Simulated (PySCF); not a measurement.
# C₅H₆O: NMR shifts, electronic excitations and K edges in gas and solvents

Aim: compute the NMR shifts, electronic excitations and K edges of C₅H₆O (`C=C/C=C/C=O`), and see what a dielectric continuum does where one was used.

Programs: PySCF 2.14.0, with density-fitted response routines of our own. Each step states its level of theory. These are calculated values for one molecule, in the gas phase or a continuum, unless marked as measured. Atoms count from 0, in the outputs and in this text.

### Step 1. The molecule as given

12 atoms, charge 0, multiplicity 1; geometry from: GFN2-xTB.

Bonds of the start (Å): C0–C1 1.33, C1–C2 1.44, C2–C3 1.34, C3–C4 1.45, C4–O5 1.21, C0–H6 1.08, C0–H7 1.08, C1–H8 1.08, C2–H9 1.08, C3–H10 1.08, C4–H11 1.11.

### Step 2. Geometry optimisation at PBE0-D3(BJ)/def2-SVP

Job settings and geometry (Å):

```
{"job": {"xc": "PBE0", "basis": "def2-SVP", "d3": "d3bj", "grid": 1, "kind": "geom"}, "charge": 0, "multiplicity": 1}
C     -1.810579     0.745598     1.448022
C     -0.761444    -0.004155     1.114365
C     -0.058943     0.135901    -0.133128
C      1.000535    -0.609368    -0.488627
C      1.684389    -0.437466    -1.759612
O      2.638506    -1.078432    -2.127540
H     -2.191347     1.507601     0.787622
H     -2.322155     0.624627     2.386916
H     -0.394531    -0.764027     1.791337
H     -0.425580     0.896615    -0.812325
H      1.390710    -1.376382     0.166797
H      1.251637     0.358802    -2.399854
```

Command:

```bash
$ OMP_NUM_THREADS=1 python probes_run.py task.json out
```

The driver reads the jobs from task.json and runs them one after another.

Standard output:

```text
step   0  E = -268.80859049  max force = 0.010733
step   1  E = -268.80985209  max force = 0.001514
step   2  E = -268.80985430  max force = 0.000967
step   3  E = -268.80985969  max force = 0.000650
step   4  E = -268.80985971  max force = 0.000357
optimisation converged
```

Run time: 72 s. Hardware: 1 thread, shared host.

Relaxation path:

```tsv
step	energy from step 0 (eV)	largest force component (eV/Å)
0	0.0000	0.5519
1	-0.0343	0.0779
2	-0.0344	0.0497
3	-0.0345	0.0334
4	-0.0345	0.0184
```

Close pairs (by a distance rule), those that changed most:

```tsv
bond	before (Å)	after (Å)	change (Å)
C0–H6	1.078	1.094	+0.017
C0–H7	1.076	1.092	+0.016
C2–H9	1.084	1.098	+0.015
C1–H8	1.082	1.096	+0.014
C4–H11	1.110	1.123	+0.013
C3–H10	1.082	1.095	+0.013
C3–C4	1.453	1.465	+0.011
C0–C1	1.332	1.342	+0.010
```

The next job starts from the end point, and lists it.

```tsv
at the end point	value
point group (found at 0.08 Å tolerance)	Cs
rotational constants (GHz, main isotopes)	28.826, 1.341, 1.281
dipole moment (D)	3.90
```

### Step 3. Nuclear shieldings: PBE0/pcSseg-1 in benzene

Job settings and geometry (Å):

```
{"job": {"kind": "nmr", "xc": "PBE0", "basis": "pcSseg-1", "solvent": "benzene", "pop": true}, "charge": 0, "multiplicity": 1}
C     -1.951361     0.842615     1.515482
C     -0.894760     0.081321     1.192418
C     -0.171191     0.203184    -0.055129
C      0.891658    -0.550120    -0.405233
C      1.569535    -0.366741    -1.690428
O      2.521513    -1.009160    -2.062085
H     -2.325922     1.612434     0.833675
H     -2.473656     0.721979     2.467221
H     -0.541533    -0.682022     1.894647
H     -0.523730     0.968248    -0.760179
H      1.289228    -1.328153     0.254648
H      1.128265     0.441575    -2.333004
```

Level: GIAO PBE0/pcSseg-1 NMR shielding, non-relativistic, IEF-PCM benzene.

Standard output:

```text
coarse grid: 10240 points
cycle   1  E = -268.8159223167  dE =  7.769e-01  |g| = 7.407e-01  |ddm| = 3.135e+00
cycle   2  E = -268.4886163990  dE =  3.273e-01  |g| = 1.484e+00  |ddm| = 2.552e+00
cycle   3  E = -268.9236730568  dE = -4.351e-01  |g| = 1.219e-01  |ddm| = 2.006e+00
cycle   4  E = -268.9270976617  dE = -3.425e-03  |g| = 4.791e-02  |ddm| = 1.529e-01
cycle   5  E = -268.9276480286  dE = -5.504e-04  |g| = 1.548e-02  |ddm| = 5.530e-02
cycle   6  E = -268.9277025227  dE = -5.449e-05  |g| = 4.937e-03  |ddm| = 1.374e-02
cycle   7  E = -268.9277080892  dE = -5.567e-06  |g| = 1.449e-03  |ddm| = 4.712e-03
final grid: 99480 points
cycle   8  E = -268.9741106801  dE = -6.010e-06  |g| = 1.185e-02  |ddm| = 2.613e-02
cycle   9  E = -268.9740395186  dE =  7.116e-05  |g| = 2.272e-02  |ddm| = 2.961e-02
cycle  10  E = -268.9741388457  dE = -9.933e-05  |g| = 1.822e-03  |ddm| = 2.094e-02
cycle  11  E = -268.9741395951  dE = -7.494e-07  |g| = 1.785e-04  |ddm| = 1.442e-03
cycle  12  E = -268.9741395999  dE = -4.743e-09  |g| = 1.144e-04  |ddm| = 2.470e-04
cycle  13  E = -268.9741396032  dE = -3.356e-09  |g| = 2.986e-05  |ddm| = 1.082e-04
cycle  14  E = -268.9741396034  dE = -2.151e-10  |g| = 5.711e-06  |ddm| = 2.747e-05
converged SCF energy = -268.9741396034

GIAO shielding tensors (ppm)
atom      isotropic    diamagn.    paramagn.     s11        s22        s33       span
  0 C       45.789     253.990    -208.200    -65.740     44.766    158.342    224.082
  1 C       40.270     254.300    -214.030    -73.874     41.700    152.984    226.858
  2 C       23.815     257.532    -233.717    -87.469     11.439    147.474    234.943
  3 C       44.904     255.027    -210.123    -42.050     46.040    130.724    172.774
  4 C      -12.871     248.958    -261.828    -98.778    -22.797     82.962    181.739
  5 O     -337.714     395.744    -733.458   -970.238   -394.653    351.749   1321.987
  6 H       25.105      30.140      -5.035     22.041     24.886     28.388      6.347
  7 H       25.168      27.712      -2.544     22.746     24.665     28.093      5.347
  8 H       24.377      31.076      -6.699     22.423     23.060     27.647      5.224
  9 H       24.258      32.984      -8.726     21.041     24.110     27.623      6.582
 10 H       25.085      32.192      -7.107     22.356     24.181     28.717      6.362
 11 H       21.728      28.189      -6.461     20.328     21.163     23.692      3.364
```

Run time: 36 s. Hardware: 1 thread, shared host.

The references, computed at this level on geometries of the same kind, shield at (ppm): 1H TMS 31.25, 13C TMS 184.9, 17O H2O 338.8. Their shielding less the atom's gives the shift. The references are single molecules in the same continuum, so shifts against H2O, NH3, PH3, H3PO4 or CFCl3 are not on the usual liquid scales and can be off by tens of ppm.

```tsv
atoms	environment	σ (ppm)	δ (ppm)
C4	aldehyde carbonyl carbon	-12.9	197.7
C2	β carbon of a C=C–C=O unit	23.8	161.1
C1	alkene CH	40.3	144.6
C3	α carbon of a C=C–C=O unit	44.9	140.0
C0	terminal =CH2 carbon	45.8	139.1
H11	hydrogen on an aldehyde carbonyl carbon	21.73	9.53
H9	hydrogen on a β carbon of a C=C–C=O unit	24.26	7.00
H8	hydrogen on an alkene CH	24.38	6.88
H10	hydrogen on an α carbon of a C=C–C=O unit	25.08	6.17
H6	hydrogen on a terminal =CH2 carbon	25.11	6.15
H7	hydrogen on a terminal =CH2 carbon	25.17	6.09
O5	aldehyde oxygen	-337.7	676.5
```

Charges from the same density, by scheme (e):

```tsv
atoms	Mulliken	IAO	Hirshfeld	ESP fit
C0	-0.14	-0.27	-0.07	-0.43
C1	-0.19	-0.14	-0.04	-0.03
C2	-0.10	-0.09	-0.01	-0.16
C3	-0.20	-0.21	-0.06	-0.28
C4	0.27	0.25	0.11	0.49
O5	-0.40	-0.42	-0.26	-0.50
```

Mayer bond orders: C0–C1 1.87, C1–C2 1.10, C2–C3 1.65, C3–C4 1.07, C4–O5 1.93.

### Step 4. Ultraviolet spectrum: CAM-B3LYP/def2-SVPD

Same as in step 3 but for these lines:

```diff
@@ -1,2 +1,2 @@
-{"job": {"kind": "nmr", "xc": "PBE0", "basis": "pcSseg-1", "solvent": "benzene", "pop": true}, "charge": 0, "multiplicity": 1}
+{"job": {"kind": "uv", "xc": "CAM-B3LYP", "basis": "def2-SVPD", "dynamic": true, "nstates": 6, "ntriplets": 0}, "charge": 0, "multiplicity": 1}
 C     -1.951361     0.842615     1.515482
```

With the program's defaults for keys left out, this is: TDDFT CAM-B3LYP/def2-SVPD, vertical, gas phase, core orbitals frozen in the response.

Standard output:

```text
coarse grid: 10240 points
cycle   1  E = -268.8012842553  dE =  8.673e-01  |g| = 7.722e-01  |ddm| = 5.352e+00
cycle   2  E = -268.5362846515  dE =  2.650e-01  |g| = 1.428e+00  |ddm| = 3.701e+00
cycle   3  E = -268.9337940035  dE = -3.975e-01  |g| = 5.998e-02  |ddm| = 2.648e+00
cycle   4  E = -268.9346844580  dE = -8.905e-04  |g| = 3.874e-02  |ddm| = 1.860e-01
cycle   5  E = -268.9350886724  dE = -4.042e-04  |g| = 9.466e-03  |ddm| = 8.706e-02
cycle   6  E = -268.9351141511  dE = -2.548e-05  |g| = 4.674e-03  |ddm| = 2.873e-02
cycle   7  E = -268.9351212702  dE = -7.119e-06  |g| = 1.374e-03  |ddm| = 1.290e-02
final grid: 99480 points
cycle   8  E = -268.9945987283  dE = -2.335e-05  |g| = 3.187e-03  |ddm| = 8.302e-02
cycle   9  E = -268.9945978201  dE =  9.083e-07  |g| = 4.146e-03  |ddm| = 1.096e-02
cycle  10  E = -268.9946012650  dE = -3.445e-06  |g| = 7.365e-04  |ddm| = 5.571e-03
cycle  11  E = -268.9946013743  dE = -1.093e-07  |g| = 1.401e-04  |ddm| = 1.103e-03
cycle  12  E = -268.9946013795  dE = -5.161e-09  |g| = 7.964e-05  |ddm| = 4.442e-04
cycle  13  E = -268.9946013813  dE = -1.767e-09  |g| = 1.514e-05  |ddm| = 1.384e-04
cycle  14  E = -268.9946013814  dE = -1.172e-10  |g| = 7.242e-06  |ddm| = 6.858e-05
converged SCF energy = -268.9946013814

Static polarisability (au): isotropic 75.964, principal 40.875 57.448 129.569

Singlet excitations
state   eV       nm        f      main configurations
  1   3.7140    333.8   0.00015   H-1->L 0.86, H-1->L+2 0.12
  2   5.1475    240.9   0.85667   H->L 0.97
  3   6.7813    182.8   0.00057   H-1->L+2 0.40, H-1->L+5 0.29, H-3->L 0.16
  4   7.0335    176.3   0.00002   H-3->L 0.76, H-1->L+2 0.08
  5   7.1223    174.1   0.01747   H-2->L 0.59, H->L+2 0.29, H->L+5 0.10
  6   7.2035    172.1   0.00392   H->L+1 0.93
```

It took 62 s on 1 thread, shared host.

Frontier orbitals and where they lie:

```tsv
orbital	eV	atoms
HOMO−3	-12.08	C1 24 %, C2 18 %, C0 15 %
HOMO−2	-11.33	C1 27 %, C2 23 %, C0 16 %
HOMO−1	-9.02	O5 63 %, C4 16 %, H11 9 %
HOMO	-8.68	C0 23 %, C3 23 %, C1 18 %
LUMO	-1.29	C2 19 %, C0 18 %, O5 15 %
LUMO+1	1.37	C0 29 %, H6 16 %, H9 15 %
LUMO+2	1.51	C1 23 %, C4 19 %, C0 18 %
```

With each of the 6 states as a Gaussian band of 0.4 eV half-width at 1/e, the curve within the window shown has maxima at 241 nm (ε 35,000), 174 nm (ε 870) L/(mol cm). Beyond the last state computed it falls off for lack of states. The curve at chosen wavelengths:

(nm, ε (L/mol/cm)): (165, 377), (174, 871), (184, 332), (193, 46), (202, 86), (211, 1335), (221, 9420), (230, 24373), (239, 34422), (249, 28774), (258, 16394), (267, 6914), (276, 2296), (286, 541), (295, 128), (304, 29), (313, 9), (323, 6), (332, 6), (341, 6), (351, 5), (360, 4), (369, 3), (378, 2), (388, 1), (397, 1)

Ground-state properties from the same run:

```tsv
property	computed
dipole moment (D)	4.30
polarisability (Å³)	11.26
HOMO–LUMO gap (eV)	7.39
−ε(HOMO) (eV)	8.68
C6 with itself (au)	1841
```

### Step 5. Ultraviolet spectrum: CAM-B3LYP/def2-SVPD in benzene

Same as in step 4 but for these lines:

```diff
@@ -1,2 +1,2 @@
-{"job": {"kind": "uv", "xc": "CAM-B3LYP", "basis": "def2-SVPD", "dynamic": true, "nstates": 6, "ntriplets": 0}, "charge": 0, "multiplicity": 1}
+{"job": {"kind": "uv", "xc": "CAM-B3LYP", "basis": "def2-SVPD", "solvent": "benzene", "nstates": 6, "ntriplets": 0}, "charge": 0, "multiplicity": 1}
 C     -1.951361     0.842615     1.515482
```

With the program's defaults for keys left out, this is: TDDFT CAM-B3LYP/def2-SVPD, vertical, IEF-PCM benzene (non-equilibrium linear response), core orbitals frozen in the response.

Standard output:

```text
coarse grid: 10240 points
cycle   1  E = -268.8157386225  dE =  8.531e-01  |g| = 7.547e-01  |ddm| = 5.368e+00
cycle   2  E = -268.6108808318  dE =  2.049e-01  |g| = 1.313e+00  |ddm| = 3.230e+00
cycle   3  E = -268.9388895301  dE = -3.280e-01  |g| = 5.441e-02  |ddm| = 2.188e+00
cycle   4  E = -268.9396608605  dE = -7.713e-04  |g| = 3.399e-02  |ddm| = 1.637e-01
cycle   5  E = -268.9399739803  dE = -3.131e-04  |g| = 7.541e-03  |ddm| = 7.135e-02
cycle   6  E = -268.9399928426  dE = -1.886e-05  |g| = 3.480e-03  |ddm| = 2.456e-02
cycle   7  E = -268.9399974730  dE = -4.630e-06  |g| = 1.368e-03  |ddm| = 1.047e-02
final grid: 99480 points
cycle   8  E = -268.9994477687  dE = -2.366e-05  |g| = 3.090e-03  |ddm| = 8.315e-02
cycle   9  E = -268.9994473884  dE =  3.804e-07  |g| = 3.752e-03  |ddm| = 1.082e-02
cycle  10  E = -268.9994502963  dE = -2.908e-06  |g| = 6.664e-04  |ddm| = 5.040e-03
cycle  11  E = -268.9994503850  dE = -8.868e-08  |g| = 1.642e-04  |ddm| = 1.002e-03
cycle  12  E = -268.9994503921  dE = -7.163e-09  |g| = 8.781e-05  |ddm| = 4.672e-04
cycle  13  E = -268.9994503943  dE = -2.177e-09  |g| = 1.553e-05  |ddm| = 1.518e-04
cycle  14  E = -268.9994503945  dE = -1.659e-10  |g| = 7.984e-06  |ddm| = 7.938e-05
converged SCF energy = -268.9994503945

Static polarisability (au): isotropic 88.640, principal 45.776 65.398 154.745

Singlet excitations
state   eV       nm        f      main configurations
  1   3.8276    323.9   0.00019   H-1->L 0.86, H-1->L+2 0.12
  2   4.8258    256.9   0.98869   H->L 0.98
  3   6.8145    181.9   0.00044   H-3->L 0.66, H-1->L+2 0.16, H-1->L+5 0.08
  4   7.0338    176.3   0.00026   H-1->L+2 0.38, H-3->L 0.26, H-1->L+5 0.21
  5   7.0984    174.7   0.01651   H-2->L 0.77, H->L+2 0.11, H->L+5 0.10
  6   7.2634    170.7   0.00830   H->L+1 0.87
```

Wall time 52 s (1 thread, shared host).

In short: HOMO -8.55 eV, LUMO -1.20 eV; lowest singlet 3.83 eV.

### Step 6. K-edge absorption: BHandHLYP/aug-pcX-1+pcseg-1

Same as in step 5 but for these lines:

```diff
@@ -1,2 +1,2 @@
-{"job": {"kind": "uv", "xc": "CAM-B3LYP", "basis": "def2-SVPD", "solvent": "benzene", "nstates": 6, "ntriplets": 0}, "charge": 0, "multiplicity": 1}
+{"job": {"kind": "xas", "xc": "BHandHLYP", "basis": {"default": "aug-pcX-1", "H": "pcseg-1"}}, "charge": 0, "multiplicity": 1}
 C     -1.951361     0.842615     1.515482
```

With the program's defaults for keys left out, this is: core-valence-separated TDA BHandHLYP/aug-pcX-1 H:pcseg-1, K edges, non-relativistic, gas phase.

Standard output:

```text
coarse grid: 10240 points
cycle   1  E = -268.9599040071  dE =  9.112e-01  |g| = 7.484e-01  |ddm| = 4.626e+00
cycle   2  E = -268.7886441060  dE =  1.713e-01  |g| = 1.250e+00  |ddm| = 1.970e+00
cycle   3  E = -269.0815476480  dE = -2.929e-01  |g| = 5.952e-02  |ddm| = 1.343e+00
cycle   4  E = -269.0824408077  dE = -8.932e-04  |g| = 3.761e-02  |ddm| = 1.322e-01
cycle   5  E = -269.0828059592  dE = -3.652e-04  |g| = 9.017e-03  |ddm| = 5.743e-02
cycle   6  E = -269.0828274597  dE = -2.150e-05  |g| = 4.206e-03  |ddm| = 1.668e-02
cycle   7  E = -269.0828328691  dE = -5.409e-06  |g| = 1.378e-03  |ddm| = 6.867e-03
final grid: 99480 points
cycle   8  E = -269.1279261582  dE = -7.443e-05  |g| = 3.286e-03  |ddm| = 4.669e-02
cycle   9  E = -269.1279258001  dE =  3.581e-07  |g| = 3.465e-03  |ddm| = 7.449e-03
cycle  10  E = -269.1279280510  dE = -2.251e-06  |g| = 8.093e-04  |ddm| = 3.772e-03
cycle  11  E = -269.1279281578  dE = -1.069e-07  |g| = 2.513e-04  |ddm| = 8.322e-04
cycle  12  E = -269.1279281710  dE = -1.319e-08  |g| = 5.047e-05  |ddm| = 2.809e-04
cycle  13  E = -269.1279281717  dE = -6.820e-10  |g| = 2.367e-05  |ddm| = 8.080e-05
converged SCF energy = -269.1279281717

C K edge
   eV          f      from atoms
  281.974   0.05755   C0
  282.156   0.04526   C3
  282.201   0.05359   C2
  282.632   0.05101   C1
  283.191   0.07103   C4
  285.488   0.01976   C1
  285.639   0.02003   C3
  286.164   0.01030   C0
  286.352   0.01622   C1
  286.412   0.01737   C3
  286.532   0.03026   C0
  286.675   0.00943   C2
  286.709   0.02413   C2
  286.923   0.00110   C0
  287.173   0.00056   C3
  287.249   0.00048   C1
  287.321   0.00001   C3
  287.694   0.00204   C3
  287.734   0.00176   C0
  287.758   0.01197   C4
  287.772   0.00002   C2
  287.774   0.00910   C0
  287.846   0.00007   C2
  287.896   0.00097   C1

O K edge
   eV          f      from atoms
  528.067   0.04833   O5
  533.675   0.00260   O5
  533.881   0.00083   O5
  534.174   0.00001   O5
  534.730   0.00172   O5
  535.029   0.00002   O5
  535.112   0.00180   O5
  535.136   0.00054   O5
```

It took 49 s on 1 thread, shared host.

### Step 7. Comparing the runs: electronic excitations

Excitations and ground-state properties, with basis size and wall time:

```tsv
run	lowest singlet (eV)	brightest (eV)	f	gap (eV)	α (Å³)	μ (D)	functions	time
CAM-B3LYP/def2-SVPD	3.71	5.15	0.857	7.39	11.26	4.30	171	62 s
CAM-B3LYP/def2-SVPD in benzene	3.83	4.83	0.989	7.35	13.14	4.99	171	52 s
```

### Step 8. Outcome

| quantity | value |
| --- | --- |
| point group | Cs |
| rotational constants (main isotopes) | 28.83, 1.34, 1.28 GHz |
| 13C shifts against TMS (PBE0/pcSseg-1, benzene) | 197.7, 161.1, 144.6, 140.0, 139.1 ppm |
| 1H shifts against TMS (PBE0/pcSseg-1, benzene) | 9.53, 7.00, 6.88, 6.17, 6.15, 6.09 ppm |
| 17O shifts against H2O (PBE0/pcSseg-1, benzene) | 676.5 ppm |
| lowest singlet (CAM-B3LYP/def2-SVPD) | 3.71 eV (334 nm), f = 0.000 |
| brightest single state of those computed | state 2, 5.15 eV, f = 0.857 |
| C K edge | first line 281.97 eV, strongest 283.19 eV (f = 0.071) |
| O K edge | first line 528.07 eV, strongest 528.07 eV (f = 0.048) |
| range of the lowest singlet | 3.71 to 3.83 eV |

**Reading.** Over 4 steps the energy fell by 0.035 eV; of the close pairs, C0–H6 changed most, 1.078 to 1.094 Å. No frequency check was run at this level, so the end point may be a saddle. C4 (aldehyde carbonyl carbon) lies farthest downfield among carbon, at 197.7 ppm; low-lying n→π* states of the double bond to the heteroatom give a large paramagnetic term (-262 ppm). H11 (hydrogen on an aldehyde carbonyl carbon) lies farthest downfield among hydrogen, at 9.53 ppm; the formyl region, downfield of aromatic protons. At PBE0/pcSseg-1: The widest tensor belongs to O5: span 1322 ppm, with a paramagnetic part of -733 ppm. The lowest singlet, at 3.71 eV, is HOMO−1→LUMO 0.86, HOMO−1→LUMO+2 0.12 and is dark; of the 6 states computed, the strongest absorption comes from state 2 at 5.15 eV. At the C edge the strongest single line lifts a 1s electron of C4 into several orbitals, led by LUMO (weight 0.57), 1.2 eV above the first line. At the O edge the strongest single line lifts a 1s electron of O5 into several orbitals, led by LUMO (weight 0.64), and it is the first line. Absolute edge energies from this method are off by several eV; spacings are better. The lowest singlet runs from 3.71 eV (CAM-B3LYP/def2-SVPD) to 3.83 eV (CAM-B3LYP/def2-SVPD in benzene), while the orbital gap spans 7.35 to 7.39 eV. The lowest state need not be the same one in every run.
